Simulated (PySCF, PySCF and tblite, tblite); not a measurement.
**C4H10OS: a path driven as rotation about a bond, and NMR exchange**

Aim: the barrier and rate of rotation about a bond in C4H10OS (`CC(C)[S@](C)=O`), and what it does to NMR lines.

Programs: PySCF 2.14.0 with density-fitted response routines of our own, and tblite 0.8.0. All values are computed, except where a source is named. Atoms count from 0 throughout.

## Step 1: The molecule as given

16 atoms, charge 0, multiplicity 1; geometry from: force field or distance geometry start.

Bonds of the start (Å): C0–C1 1.51, C0–H6 1.09, C0–H7 1.10, C0–H8 1.09, C1–C2 1.52, C1–H9 1.11, C1–S3 1.84, C2–H10 1.10, C2–H11 1.09, C2–H12 1.09, C4–H13 1.10, C4–H14 1.09, C4–H15 1.09, S3–C4 1.81, S3–O5 1.49.

## Step 2: GFN2-xTB relaxation, start minimum

What the job is given:

```
{"job": {"xc": "GFN2-xTB", "basis": "xTB", "kind": "relax"}, "charge": 0, "multiplicity": 1}
C     -1.029500     1.019400    -0.152200
C     -0.415800    -0.275500     0.323400
C     -1.379000    -1.443700     0.161500
S      1.137400    -0.672100    -0.573100
C      2.189700     0.568200     0.213300
O      0.953200    -0.311700    -2.009700
H     -0.373500     1.880200     0.001100
H     -1.959000     1.232100     0.399500
H     -1.278500     0.978700    -1.217100
H     -0.163000    -0.198200     1.400400
H     -2.314100    -1.259100     0.717200
H     -0.960200    -2.381200     0.526500
H     -1.661000    -1.585300    -0.884400
H      3.211900     0.442400    -0.176700
H      2.192400     0.439900     1.291400
H      1.841500     1.574900    -0.032500
```

Run with:

```console
$ OMP_NUM_THREADS=1 python ens_run.py task.json out
```

This one command runs the whole study; its stages follow in the order run.

Log:

```text
step      E/eV     max force
  0    -570.07659    1.855
  1    -570.15241    0.901
  2    -570.16847    0.223
  3    -570.17362    0.170
  4    -570.17688    0.175
  5    -570.17952    0.176
  6    -570.18112    0.104
  7    -570.18229    0.084
  8    -570.18330    0.080
  9    -570.18443    0.105
 10    -570.18566    0.102
 11    -570.18682    0.072
 12    -570.18783    0.073
 13    -570.18878    0.072
 14    -570.18970    0.083
 15    -570.19050    0.073
 16    -570.19108    0.056
 17    -570.19152    0.046
 18    -570.19195    0.057
 19    -570.19238    0.055
 20    -570.19278    0.058
 21    -570.19311    0.049
 22    -570.19342    0.045
 23    -570.19379    0.050
 24    -570.19427    0.071
 25    -570.19485    0.078
 26    -570.19547    0.059
 27    -570.19607    0.056
 28    -570.19667    0.053
 29    -570.19734    0.066
 30    -570.19809    0.074
 31    -570.19881    0.090
 32    -570.19942    0.068
 33    -570.19990    0.056
 34    -570.20033    0.062
 35    -570.20087    0.079
 36    -570.20150    0.093
 37    -570.20210    0.065
 38    -570.20248    0.055
 39    -570.20262    0.074
 40    -570.20293    0.046
 41    -570.20316    0.029
 42    -570.20344    0.027
 43    -570.20362    0.031
 44    -570.20374    0.025
 45    -570.20381    0.020
 46    -570.20389    0.022
 47    -570.20397    0.023
 48    -570.20405    0.024
 49    -570.20413    0.024
 50    -570.20421    0.026
 51    -570.20430    0.027
 52    -570.20439    0.029
 53    -570.20448    0.021
 54    -570.20455    0.022
 55    -570.20460    0.019
 56    -570.20465    0.014
 57    -570.20468    0.014
 58    -570.20473    0.021
 59    -570.20478    0.028
 60    -570.20486    0.028
 61    -570.20495    0.020
 62    -570.20502    0.023
 63    -570.20509    0.023
 64    -570.20516    0.021
 65    -570.20521    0.018
 66    -570.20525    0.013
 67    -570.20527    0.013
 68    -570.20529    0.012
 69    -570.20531    0.009
 70    -570.20532    0.008
 71    -570.20533    0.009
 72    -570.20535    0.012
 73    -570.20537    0.011
 74    -570.20538    0.011
 75    -570.20539    0.011
 76    -570.20541    0.010
 77    -570.20543    0.013
 78    -570.20546    0.014
 79    -570.20549    0.014
 80    -570.20552    0.012
 81    -570.20555    0.010
 82    -570.20557    0.008
 83    -570.20557    0.005
 84    -570.20558    0.005
 85    -570.20558    0.005
 86    -570.20559    0.006
 87    -570.20559    0.005
 88    -570.20560    0.004
 89    -570.20560    0.005
 90    -570.20560    0.006
 91    -570.20561    0.009
 92    -570.20563    0.012
 93    -570.20565    0.014
 94    -570.20568    0.014
 95    -570.20571    0.015
 96    -570.20574    0.018
 97    -570.20580    0.019
 98    -570.20586    0.022
 99    -570.20593    0.018
100    -570.20598    0.020
101    -570.20602    0.017
102    -570.20606    0.016
103    -570.20609    0.014
104    -570.20611    0.006
105    -570.20611    0.004
106    -570.20611    0.003
107    -570.20611    0.004
108    -570.20611    0.003
```

The energy fell by 0.130 eV, and the atoms moved 0.17 Å (root mean square).

## Step 3: Relaxed scan, rotation

What the job is given:

```
{"job": {"xc": "GFN2-xTB", "basis": "xTB", "coordinate": [["t", [0, 1, 3, 4], 0.16666666666666666], ["t", [0, 1, 3, 5], 0.16666666666666666], ["t", [2, 1, 3, 4], 0.16666666666666666], ["t", [2, 1, 3, 5], 0.16666666666666666], ["t", [9, 1, 3, 4], 0.16666666666666666], ["t", [9, 1, 3, 5], 0.16666666666666666]], "kind": "drive"}, "charge": 0, "multiplicity": 1}
C     -0.986431     1.030893    -0.096784
C     -0.447271    -0.288265     0.413731
C     -1.411336    -1.436244     0.162456
S      1.114963    -0.744185    -0.526994
C      2.182517     0.610189     0.141556
O      0.848035    -0.388201    -1.921520
H     -0.442873     1.877733     0.315660
H     -2.037566     1.143074     0.161253
H     -0.895544     1.047011    -1.183372
H     -0.164987    -0.245199     1.466583
H     -2.358382    -1.267206     0.671891
H     -0.990298    -2.375691     0.514663
H     -1.602377    -1.522559    -0.905309
H      3.177386     0.462359    -0.265842
H      2.208560     0.535317     1.222168
H      1.798004     1.569918    -0.181552
```

Log:

```text
point  coordinate     E/eV
  0    -61.500     -570.19093
  1    -76.300     -570.15057
  2    -91.300     -570.09588
  3   -106.500     -570.04998
  4   -121.800     -570.03872
  5   -137.300     -570.08334
  6   -152.200     -570.14810
  7   -166.900     -570.19248
```

The highest point is number 4, 3.5 kcal/mol above the first.

## Step 4: Nudged elastic band, leg 1

The job, as its differences from that of step 3:

```diff
@@ -1,2 +1,2 @@
-{"job": {"xc": "GFN2-xTB", "basis": "xTB", "coordinate": [["t", [0, 1, 3, 4], 0.16666666666666666], ["t", [0, 1, 3, 5], 0.16666666666666666], ["t", [2, 1, 3, 4], 0.16666666666666666], ["t", [2, 1, 3, 5], 0.16666666666666666], ["t", [9, 1, 3, 4], 0.16666666666666666], ["t", [9, 1, 3, 5], 0.16666666666666666]], "kind": "drive"}, "charge": 0, "multiplicity": 1}
+{"job": {"xc": "GFN2-xTB", "basis": "xTB", "kind": "neb"}, "charge": 0, "multiplicity": 1}
 C     -0.986431     1.030893    -0.096784
```

Log:

```text
image   E - E0 / eV
  0       0.0000
  1       0.0335
  2       0.1127
  3       0.1716
  4       0.1236
  5       0.0379
  6       0.0084
```

The highest point is number 3, 4.0 kcal/mol above the first.

## Step 5: Saddle search, leg 1

What the job is given:

```
{"job": {"xc": "GFN2-xTB", "basis": "xTB", "kind": "saddle"}, "charge": 0, "multiplicity": 1}
C     -0.870271     1.077502     0.418503
C     -0.515428    -0.384673     0.605541
C     -1.372222    -1.291078    -0.257071
S      1.311348    -0.831170     0.299132
C      1.991717     0.784376    -0.301630
O      1.331684    -1.705470    -0.874860
H     -0.235381     1.721773     1.020413
H     -1.901922     1.237637     0.732276
H     -0.795170     1.372162    -0.625439
H     -0.630722    -0.649753     1.660304
H     -2.427924    -1.119893    -0.053562
H     -1.144835    -2.336814    -0.067933
H     -1.182822    -1.094842    -1.310596
H      2.982968     0.551589    -0.678231
H      2.067098     1.469404     0.534457
H      1.391881     1.199252    -1.101305
```

Log:

```text
step      E/eV     max force
  0    -570.03447   0.0512
  1    -570.03859   0.1176
  2    -570.03722   0.0402
  3    -570.03904   0.0537
  4    -570.03940   0.0383
  5    -570.03948   0.0070
  6    -570.03949   0.0000
lowest wavenumbers (cm-1): -77.2 144.9 171.6 242.1 266.3 287.5
```

Point group C1; 1 imaginary mode, 77i cm⁻¹, carried by O5, C2, C4, C0. Steps downhill from it reached both ends.

## Step 6: Shieldings, start: PBE0/pcSseg-1 in dimethylsulfoxide

What the job is given:

```
{"job": {"kind": "nmr", "xc": "PBE0", "basis": "pcSseg-1", "solvent": "dimethylsulfoxide", "pop": false}, "charge": 0, "multiplicity": 1}
C     -0.986431     1.030893    -0.096784
C     -0.447271    -0.288265     0.413731
C     -1.411336    -1.436244     0.162456
S      1.114963    -0.744185    -0.526994
C      2.182517     0.610189     0.141556
O      0.848035    -0.388201    -1.921520
H     -0.442873     1.877733     0.315660
H     -2.037566     1.143074     0.161253
H     -0.895544     1.047011    -1.183372
H     -0.164987    -0.245199     1.466583
H     -2.358382    -1.267206     0.671891
H     -0.990298    -2.375691     0.514663
H     -1.602377    -1.522559    -0.905309
H      3.177386     0.462359    -0.265842
H      2.208560     0.535317     1.222168
H      1.798004     1.569918    -0.181552
```

Log:

```text
coarse grid: 13256 points
cycle   1  E = -631.1744338459  dE =  7.416e-01  |g| = 8.653e-01  |ddm| = 3.519e+00
cycle   2  E = -630.8321931854  dE =  3.422e-01  |g| = 1.569e+00  |ddm| = 2.334e+00
cycle   3  E = -631.3090937837  dE = -4.769e-01  |g| = 1.915e-01  |ddm| = 1.837e+00
cycle   4  E = -631.3169003469  dE = -7.807e-03  |g| = 5.943e-02  |ddm| = 2.038e-01
cycle   5  E = -631.3177512121  dE = -8.509e-04  |g| = 1.185e-02  |ddm| = 6.237e-02
cycle   6  E = -631.3177809572  dE = -2.975e-05  |g| = 3.743e-03  |ddm| = 1.349e-02
cycle   7  E = -631.3177841295  dE = -3.172e-06  |g| = 7.276e-04  |ddm| = 3.464e-03
final grid: 121512 points
cycle   8  E = -631.3661704141  dE = -2.641e-05  |g| = 1.161e-02  |ddm| = 2.932e-02
cycle   9  E = -631.3661325392  dE =  3.787e-05  |g| = 1.773e-02  |ddm| = 2.584e-02
cycle  10  E = -631.3662003244  dE = -6.779e-05  |g| = 2.497e-03  |ddm| = 1.673e-02
cycle  11  E = -631.3662015059  dE = -1.181e-06  |g| = 1.391e-04  |ddm| = 1.913e-03
cycle  12  E = -631.3662015093  dE = -3.417e-09  |g| = 9.075e-05  |ddm| = 2.233e-04
cycle  13  E = -631.3662015111  dE = -1.830e-09  |g| = 1.797e-05  |ddm| = 7.727e-05
cycle  14  E = -631.3662015112  dE = -6.810e-11  |g| = 4.251e-06  |ddm| = 1.886e-05
converged SCF energy = -631.3662015112

GIAO shielding tensors (ppm)
atom      isotropic    diamagn.    paramagn.     s11        s22        s33       span
  0 C      178.615     249.964     -71.348    159.492    177.341    199.013     39.521
  1 C      128.800     253.444    -124.644    108.893    114.986    162.520     53.626
  2 C      166.862     248.053     -81.191    143.501    167.820    189.265     45.764
  3 S      195.191    1054.580    -859.389     56.671    140.673    388.229    331.559
  4 C      143.741     254.294    -110.553    106.005    136.221    188.998     82.992
  5 O      331.531     401.036     -69.504    138.889    354.200    501.505    362.615
  6 H       30.419      31.706      -1.287     24.810     28.462     37.984     13.174
  7 H       30.785      30.769       0.015     25.576     29.082     37.695     12.119
  8 H       29.948      31.887      -1.939     25.539     30.142     34.163      8.624
  9 H       29.161      33.666      -4.505     25.483     28.197     33.805      8.322
 10 H       30.313      29.465       0.848     25.418     28.168     37.354     11.937
 11 H       30.330      29.809       0.522     25.529     27.773     37.689     12.160
 12 H       30.522      30.593      -0.071     26.591     29.635     35.339      8.748
 13 H       28.881      28.744       0.136     25.551     26.476     34.615      9.064
 14 H       29.781      30.843      -1.062     25.346     27.570     36.427     11.082
 15 H       29.191      31.669      -2.478     25.163     29.500     32.911      7.748
```

Wall time 23 s (1 thread of Intel Xeon Platinum 8259CL at 2.50GHz, shared host); peak memory 0.85 GiB.

This run: HOMO -6.70 eV, LUMO 1.09 eV; dipole 5.00 D.

[end of part 1 of 2]
